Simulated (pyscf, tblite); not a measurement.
# Routes from F–GeH₂–F

Candidate steps break at most two bonds and form at most two. Each was searched with GFN2-xTB (tblite) first. Single points on ωB97X-D3(BJ)/def2-SVP structures (PySCF, gas phase). Energies: ωB97M-D3(BJ)/def2-TZVP, kcal/mol, from the reactant's lowest minimum found, singlet surface; ΔG‡ with ideal gas, 1 atm, RRHO with modes under 100 cm⁻¹ raised to 100, one conformer, R ln 2 for chiral ones without a mode under 150 cm⁻¹.

```
products                           type   ΔE‡     ΔE  ΔG‡ 298 K  ΔG‡ 900 K  ν‡ (cm⁻¹)
----------------------  ---------------  ----  -----  ---------  ---------  ---------
HF + F–GeH: [singlet]   1,1-elimination  63.2  +42.1       59.7       57.5      1416i
F–Ge:–F [singlet] + H₂  1,1-elimination  79.2   +9.2       76.1       75.3      1666i
```

Row 1: On the product side the descent ends in a bound adduct (not fully relaxed), 9.4 kcal/mol under the separated species and 28.4 kcal/mol under the saddle at ωB97X-D3(BJ)/def2-TZVP. 

Candidates for which no direct saddle was found, with how the search ended (this doesn't prove that none exists):
- F–F + GeH₂: saddle found joins the same species on both sides

Plain bond fissions and candidates not yet searched are not listed, and one of them may be faster. Each barrier is that of the saddle found; lower ones may exist. Elements up to Kr have no core potential and no relativistic terms here.
